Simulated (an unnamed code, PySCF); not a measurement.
Species: sum formula H₄SiNO₂, net charge 0, doublet state. It need not be the lowest isomer of its formula. SMILES: N[Si](O)O
Geometry from a B3LYP-D3(BJ)/def2-TZVP (unnamed code) optimisation:
```xyz
8

N      1.5268    -0.2105    -0.2411
Si    -0.1484     0.1009    -0.3227
O     -0.8506    -1.3394     0.1036
O     -0.3794     1.3603     0.7307
H      1.9150    -1.0706    -0.5924
H      2.1963     0.5414    -0.2180
H     -1.7392    -1.4964    -0.2259
H     -1.1430     1.9200     0.5676
```
Charge 0, spin multiplicity 2.


Wanted: enthalpy of formation at 298 K (from the atomisation energy, B3LYP-D3(BJ)/def2-TZVP harmonic zero-point and thermal terms from PySCF, and the atoms' enthalpies of formation in the G2/97 table, which holds older values for B and Si; no spin-orbit terms, and no core term in the frozen-core levels), in kJ/mol. Valence correlation only, unless marked. Open shells are spin-unrestricted. Spin-orbit coupling is left out. Non-relativistic. The coupled-cluster limit lacks core correlation, which all-electron functionals hold. CBS(X,Y): correlation extrapolated as X^-3; Hartree-Fock from the larger set.

```json
[
 {"level": "revPBE/def2-TZVPD", "program": "unnamed code", "enthalpy of formation at 298 K (kJ/mol)": "-478.6"}
]
```

Predict the CCSD(T)/CBS(cc-pV(T+d)Z,cc-pV(Q+d)Z) result (unnamed code).

-567.2 kJ/mol, so revPBE/def2-TZVPD differs from it by 88.6 kJ/mol.
